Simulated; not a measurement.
Results of PBEsol (PAW) for chalcopyrite CdSnP2.

Numerical settings: plane-wave cutoff 520 eV, 8×8×8 k mesh, Fermi–Dirac smearing 0.01 eV, scalar-relativistic PAW data made under PBE.

On both sides of the equilibrium volume: at 24.554 Å³/atom the pressure is 1.36 GPa and the direct gap at Γ 0.445 eV; at 25.556 Å³/atom they are -1.24 GPa and 0.268 eV. The fitted bulk modulus is 64.9 GPa.

### Question
Work out the volume deformation potential of this gap and its pressure coefficient, in two ways.

### Answer
a_V = dE_g/d ln V = (0.268 − 0.445)/ln(25.556/24.554) = -4.43 eV. Since dP = −B d ln V, dE_g/dP = −a_V/B = 68 meV/GPa. Straight from the pressures: (0.445 − 0.268)/(1.36 − (-1.24)) = 68 meV/GPa. At this level and over this range the gap at Γ widens under pressure.

Spin–orbit coupling is not included.

Note: the relaxation could not lower the start's symmetry, so the cell can be a saddle point above a distorted one.

The program is an electronic-structure code.
